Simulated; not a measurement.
A set of related cells and their volume per atom.

Cell A: Si (Ia-3), 8 atoms in the cell; this is a cell whose start was taken from, or built on, an entry of a structure database, and that this text hasn't matched to a measured one, k-point mesh 8×8×8 on the run's own vectors.
```yaml
crystal:
  lattice:
    - [-3.32896, 3.32896, 3.32896]
    - [3.32896, -3.32896, 3.32896]
    - [3.32896, 3.32896, -3.32896]
  atoms:
    - { symbol: Si, position: [0.20300, 0.20300, 0.20300] }
    - { symbol: Si, position: [0.79700, 0.79700, 0.79700] }
    - { symbol: Si, position: [0.00000, 0.29700, 0.50000] }
    - { symbol: Si, position: [0.00000, 0.70300, 0.50000] }
    - { symbol: Si, position: [0.29700, 0.50000, 0.00000] }
    - { symbol: Si, position: [0.70300, 0.50000, 0.00000] }
    - { symbol: Si, position: [0.50000, 0.00000, 0.29700] }
    - { symbol: Si, position: [0.50000, 0.00000, 0.70300] }
```

Cell B: Si (R-3), 8 atoms in the cell; this is a cell whose start was taken from, or built on, an entry of a structure database, and that this text hasn't matched to a measured one, k-point mesh 8×8×8 on the run's own vectors.
```yaml
crystal:
  lattice:
    - [0.00000, 0.00000, 5.66289]
    - [-4.72194, -2.72622, -1.88763]
    - [4.72194, -2.72622, -1.88763]
  atoms:
    - { symbol: Si, position: [0.52166, 0.50186, 0.80374] }
    - { symbol: Si, position: [0.47834, 0.49814, 0.19626] }
    - { symbol: Si, position: [0.71792, 0.19626, 0.69811] }
    - { symbol: Si, position: [0.28208, 0.80374, 0.30189] }
    - { symbol: Si, position: [0.01981, 0.30189, 0.49814] }
    - { symbol: Si, position: [0.98019, 0.69811, 0.50186] }
    - { symbol: Si, position: [0.71398, 0.00000, 0.00000] }
    - { symbol: Si, position: [0.28602, 0.00000, 0.00000] }
```

Plane-wave PAW calculations with the program, its default PAW set. Each column's cells are at rest at that level. The structures are the rest points that the relaxations reached, not proven lowest. The meshes named are those of the closing points.

Values (Å³):

| cell | PBE | r2SCAN (own geometry) |
|---|---|---|
| A | 18.45 | 18.36 |
| B | 18.22 | 18.18 |

With PBE the value of A exceeds that of B by 0.23 Å³. With r2SCAN (own geometry) the value of A exceeds that of B by 0.18 Å³.
